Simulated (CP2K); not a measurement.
# Two attempts at Si2H5O (SMILES [SiH2]O[SiH3])

Aim: energy and gradient of Si2H5O at PM3.

The calculation is run with CP2K 2026.2.

6 further runs of the same task are left out: 1 that didn't finish, 5 set aside as unsound or not needed.

### Step 1. The molecule

Si2H5O has 8 atoms, charge 0, and is taken as a doublet. SMILES: `[SiH2]O[SiH3]`. The shape is that of a PBE0-D4/def2-TZVP optimisation. This is one conformer, not always the lowest.

Bond lengths: Si1–O2 1.637 Å, O2–Si3 1.638 Å, Si1–H4 1.490 Å, Si1–H5 1.494 Å, Si3–H6 1.482 Å, Si3–H7 1.485 Å, Si3–H8 1.486 Å. Angles: Si1–O2–Si3 146.3°, O2–Si1–H4 107.9°, O2–Si1–H5 109.9°, O2–Si3–H6 108.1°, O2–Si3–H7 109.9°, O2–Si3–H8 110.1°, H4–Si1–H5 110.4°, H6–Si3–H7 109.7°, H6–Si3–H8 109.8°, H7–Si3–H8 109.2°.

### Step 2. Try one

File run.inp:

```
&GLOBAL
  PROJECT run
  RUN_TYPE ENERGY_FORCE
  PRINT_LEVEL MEDIUM
&END GLOBAL
&FORCE_EVAL
  METHOD QS
  &DFT
    CHARGE -2
    MULTIPLICITY 2
    UNRESTRICTED_KOHN_SHAM T
    &QS
      METHOD PM3
      EPS_DEFAULT 1.0E-10
      &SE
        &COULOMB
          CUTOFF [angstrom] 50
          RC_RANGE [angstrom] 0
        &END COULOMB
        &EXCHANGE
          CUTOFF [angstrom] 50
          RC_RANGE [angstrom] 0
        &END EXCHANGE
      &END SE
    &END QS
    &POISSON
      PERIODIC NONE
      POISSON_SOLVER ANALYTIC
    &END POISSON
    &SCF
      SCF_GUESS ATOMIC
      EPS_SCF 1.0E-06
      MAX_SCF 32
      &OT ON
        MINIMIZER DIIS
        PRECONDITIONER FULL_SINGLE_INVERSE
      &END OT
      &OUTER_SCF
        EPS_SCF 1.0E-06
        MAX_SCF 2
      &END OUTER_SCF
    &END SCF
    &PRINT
      &MOMENTS
        PERIODIC F
        REFERENCE COM
        MAX_MOMENT 1
      &END MOMENTS
      &MO_CUBES
        NLUMO 3
        NHOMO -1
        WRITE_CUBE F
      &END MO_CUBES
      &HIRSHFELD OFF
      &END HIRSHFELD
    &END PRINT
  &END DFT
  &SUBSYS
    &CELL
      ABC [angstrom] 15.8 16.2 16.3
      PERIODIC NONE
    &END CELL
    &COORD
      SCALED T
      Si   0.41981962   0.55489506   0.44544172
      O    0.47861076   0.48006790   0.48157669
      Si   0.54932595   0.45267284   0.54984663
      H    0.38047785   0.52558025   0.36766871
      H    0.47302215   0.62952469   0.42993252
      H    0.58267405   0.37047531   0.52636196
      H    0.50964873   0.44796296   0.63233129
      H    0.61952215   0.51372222   0.55192638
    &END COORD
  &END SUBSYS
  &PRINT
    &FORCES ON
    &END FORCES
  &END PRINT
&END FORCE_EVAL
```

On the command line:

```bash
$ OMP_NUM_THREADS=1 cp2k.psmp -i run.inp > run.out 2>&1
```

The log of the run:

```text
CP2K| version string:                                       CP2K version 2026.2
[...]
 GLOBAL| Method name                                                        CP2K
[...]
 GLOBAL| Run type                                                   ENERGY_FORCE
[...]
                             - Atoms:                                          8
[...]
                             - Spherical basis functions:                     17
[...]
 Number of electrons:                                                         11
[...]
     1 OT DIIS     0.80E-01    0.0     0.11344059       -16.3183041526 -1.63E+01
[...]
    11 OT DIIS     0.80E-01    0.0     0.00000087       -18.8521069209 -4.04E-10
  *** SCF run converged in    11 steps ***
  Core-core repulsion energy [eV]:                            734.42819654615914
  Core Hamiltonian energy [eV]:                              -833.89983683209891
  Two-electron integral energy [eV]:                         -827.04055528939773
  Electronic energy [eV]:                                   -1247.42011447679783
  Total energy [eV]:                                         -512.99191793063858
  Atomic reference energy [eV]:                               513.56521365234630
  Heat of formation [kcal/mol]:                                13.22051445972270
[...]
 SE_DIPOLE| Moment [Debye]         -0.87653183       0.34949392       2.19342440
 SE_DIPOLE| Derivative [a.u.]       0.00000000       0.00000000       0.00000000
 *** WARNING in qs_scf_post_se.F:140 :: Printing of MO cube files not ***
 *** implemented for Semi-Empirical method.                           ***
 ENERGY| Total FORCE_EVAL ( QS ) energy [hartree]            -18.852106921047458
 FORCES| Atomic forces [hartree/bohr]
 FORCES|   Atom     x               y               z               |f|
 FORCES|      1 -3.96392135E-02  3.01262352E-02  3.48671324E-02   6.07830093E-02
 FORCES|      2 -4.54039567E-03 -2.81849483E-02 -2.78295697E-02   3.98684267E-02
 FORCES|      3  1.47297373E-02  4.52551367E-03  1.78249728E-02   2.35621538E-02
 FORCES|      4  9.25836014E-03 -4.86184478E-03 -1.77604237E-02   2.06103716E-02
 FORCES|      5  1.10153543E-02  4.55633168E-03 -1.44936417E-02   1.87660289E-02
 FORCES|      6  5.72324765E-03 -2.38638759E-02 -1.14777422E-02   2.70920413E-02
 FORCES|      7 -1.07881064E-02  1.30197749E-03  1.85539331E-02   2.15017864E-02
 FORCES|      8  1.42410162E-02  1.64006110E-02  3.15338968E-04   2.17229377E-02
 FORCES| Sum     3.12250226E-16 -3.19189120E-16  1.24900090E-16
 FORCES| Total atomic force                                       4.63661439E-16
[...]
```

Run time: 1.6 s. Hardware: 1 thread of Intel Xeon 6975P-C (Granite Rapids), shared host; peak memory 0.19 GiB.

### Step 3. Diagnosis

The program ended normally, but the settings are unsound, so its numbers aren't properties of the molecule.

Cause: the charge typed isn't that of the species meant. To mend it: charge 0 in place of -2.

### Step 4. Try two

File qs.inp:

```
&GLOBAL
  PROJECT_NAME qs
  RUN_TYPE ENERGY_FORCE
  PRINT_LEVEL MEDIUM
&END GLOBAL

&FORCE_EVAL
  METHOD Quickstep
  &DFT
    MULTIPLICITY 2
    UKS T
    &QS
      METHOD PM3
      EPS_DEFAULT 1.0E-10
      &SE
        &COULOMB
          CUTOFF [angstrom] 50
          RC_RANGE [angstrom] 0
        &END COULOMB
        &EXCHANGE
          CUTOFF [angstrom] 50
          RC_RANGE [angstrom] 0
        &END EXCHANGE
      &END SE
    &END QS
    &POISSON
      PERIODIC NONE
      POISSON_SOLVER ANALYTIC
    &END POISSON
    &SCF
      SCF_GUESS ATOMIC
      EPS_SCF 1.0E-06
      MAX_SCF 50
      &OT
        MINIMIZER DIIS
        PRECONDITIONER FULL_SINGLE_INVERSE
      &END OT
      &OUTER_SCF
        EPS_SCF 1.0E-06
        MAX_SCF 5
      &END OUTER_SCF
    &END SCF
    &PRINT
      &MOMENTS
        PERIODIC F
        REFERENCE COM
        MAX_MOMENT 1
      &END MOMENTS
      &MO_CUBES
        NLUMO 3
        NHOMO -1
        WRITE_CUBE F
      &END MO_CUBES
      &HIRSHFELD OFF
      &END HIRSHFELD
    &END PRINT
  &END DFT
  &SUBSYS
    &CELL
      ABC 15.8 16.2 16.3
      PERIODIC NONE
    &END CELL
    &COORD
      SCALED T
      Si   0.41981962   0.55489506   0.44544172
      O    0.47861076   0.48006790   0.48157669
      Si   0.54932595   0.45267284   0.54984663
      H    0.38047785   0.52558025   0.36766871
      H    0.47302215   0.62952469   0.42993252
      H    0.58267405   0.37047531   0.52636196
      H    0.50964873   0.44796296   0.63233129
      H    0.61952215   0.51372222   0.55192638
    &END COORD
  &END SUBSYS
  &PRINT
    &FORCES ON
    &END FORCES
  &END PRINT
&END FORCE_EVAL
```

On the command line:

```bash
$ OMP_NUM_THREADS=1 cp2k.psmp qs.inp > qs.out
```

The log of the run:

```text
CP2K| version string:                                       CP2K version 2026.2
[...]
 GLOBAL| Method name                                                        CP2K
[...]
 GLOBAL| Run type                                                   ENERGY_FORCE
[...]
                             - Atoms:                                          8
[...]
                             - Spherical basis functions:                     17
[...]
 Number of electrons:                                                         10
[...]
     1 OT DIIS     0.80E-01    0.0     0.17608239       -15.9186703660 -1.59E+01
[...]
    18 OT DIIS     0.80E-01    0.0     0.00000088       -18.9593760707 -3.01E-10
  *** SCF run converged in    18 steps ***
  Core-core repulsion energy [eV]:                            734.42819654615914
  Core Hamiltonian energy [eV]:                              -796.08464064882412
  Two-electron integral energy [eV]:                         -908.50883167453776
  Electronic energy [eV]:                                   -1250.33905648609311
  Total energy [eV]:                                         -515.91085993993386
  Atomic reference energy [eV]:                               513.56521365234630
  Heat of formation [kcal/mol]:                               -54.09189269732020
[...]
 SE_DIPOLE| Moment [Debye]         -0.71162651       0.10395127      -0.48537303
 SE_DIPOLE| Derivative [a.u.]       0.00000000       0.00000000       0.00000000
 *** WARNING in qs_scf_post_se.F:140 :: Printing of MO cube files not ***
 *** implemented for Semi-Empirical method.                           ***
 ENERGY| Total FORCE_EVAL ( QS ) energy [hartree]            -18.959376070720683
 FORCES| Atomic forces [hartree/bohr]
 FORCES|   Atom     x               y               z               |f|
 FORCES|      1  1.15068492E-02 -1.95477967E-03  3.23898072E-03   1.21127923E-02
 FORCES|      2 -1.86561819E-02 -3.70907909E-03 -1.80767410E-02   2.62407880E-02
 FORCES|      3  3.95131890E-03  5.65201619E-03  8.08520204E-03   1.06267916E-02
 FORCES|      4 -3.81457730E-03  8.30260773E-05 -1.56158480E-03   4.12267393E-03
 FORCES|      5 -2.13171566E-03  4.84272341E-03 -1.00308492E-04   5.29209254E-03
 FORCES|      6  2.80528661E-03 -5.11651275E-03 -4.20912608E-04   5.85025667E-03
 FORCES|      7  4.59918518E-04 -1.49456150E-03  6.34689985E-03   6.53669464E-03
 FORCES|      8  5.87910168E-03  1.69716732E-03  2.48846428E-03   6.60580563E-03
 FORCES| Sum    -3.01841885E-16  1.38777878E-17  1.73472348E-16
 FORCES| Total atomic force                                       3.48416090E-16
[...]
```

It took 1.6 s on 1 thread of Intel Xeon 6975P-C (Granite Rapids), shared host; peak memory 0.19 GiB.

### Step 5. What came out

At PM3:

| quantity | value |
| --- | --- |
| total energy | -18.95938 Eh |
| dipole moment | 0.87 D |
| heat of formation at this unrelaxed shape | -54.1 kcal/mol |
| largest force on an atom | 1.349 eV/Å |

**Reading.** The largest force is 1.35 eV/Å: the shape isn't a stationary point for this species at this level.
